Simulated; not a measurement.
Two structures of C$_{2}$H$_{3}$Cl$_{2}$F, closed shell, reached by relaxing down either side of one saddle point (PBE0-D4/def2-TZVP). Energies are electronic, without zero-point energy. Program: an electronic-structure code. Basis: def2-TZVPP and def2-QZVPP. Cores are frozen in the correlated methods. Extrapolation: Hartree–Fock as exp(−7.88 √X), correlation as X^−2.97. First:

| atom | x (Å) | y (Å) | z (Å) |
| --- | --- | --- | --- |
| F1 | 0.6492 | -0.9090 | -1.3424 |
| C2 | 0.5162 | 0.1600 | -0.5194 |
| Cl3 | -0.1440 | 1.5244 | -1.4330 |
| H4 | 1.5125 | 0.4639 | -0.1877 |
| C5 | -0.3275 | -0.1923 | 0.6793 |
| Cl6 | -1.9682 | -0.6894 | 0.2585 |
| H7 | -0.3873 | 0.6672 | 1.3454 |
| H8 | 0.1490 | -1.0247 | 1.1992 |

Second:

```
8
angstrom
F 1.1898 -2.1296 -0.3678
C 0.1734 0.8586 -0.2857
Cl -0.4524 1.2938 -1.8076
H 1.2215 1.0883 -0.1394
C -0.5309 0.2960 0.6922
Cl -2.1858 -0.0914 0.5991
H -0.0594 0.0645 1.6392
H 0.6438 -1.3803 -0.3302
```

Q: Which bonds change from the first to the second?

A: C₂H₃Cl₂F (FC(Cl)CCl) → C₂H₂Cl₂ (ClC=CCl) + HF; bonds formed: F1–H8; bonds broken: F1–C2, C5–H8.

Q: Give the saddle point's structure and its height above each. (An estimate is asked for; the value comes from the calculation.)

A: The calculation gives: 68.03 kcal/mol above the first and 56.59 kcal/mol above the second (CCSD(T) at an estimated basis limit (MP2 extrapolated from triple and quadruple zeta, plus CCSD(T) − MP2 in triple zeta)).
```xyz
8
angstrom
F 1.0589 -1.2468 -0.7522
C 0.3387 0.5112 -0.3689
Cl -0.3193 1.0210 -1.8237
H 1.3458 0.8561 -0.1766
C -0.4215 -0.0507 0.6802
Cl -2.1467 -0.1634 0.5548
H -0.0689 0.1595 1.6842
H 0.2131 -1.0870 0.2021
```

No T1 diagnostic of these runs exceeds 0.019.

For scale, one of the runs: CCSD(T)/def2-TZVPP, 219 basis functions, launched by `dft run in.yaml --threads 4 --pin off --events-out ev --progress --plain --max-ram 9574MiB`. The run took 28 s on 4 CPU threads of an AMD EPYC 9R45 (shared host), with 3.4 GiB of host memory at its peak.
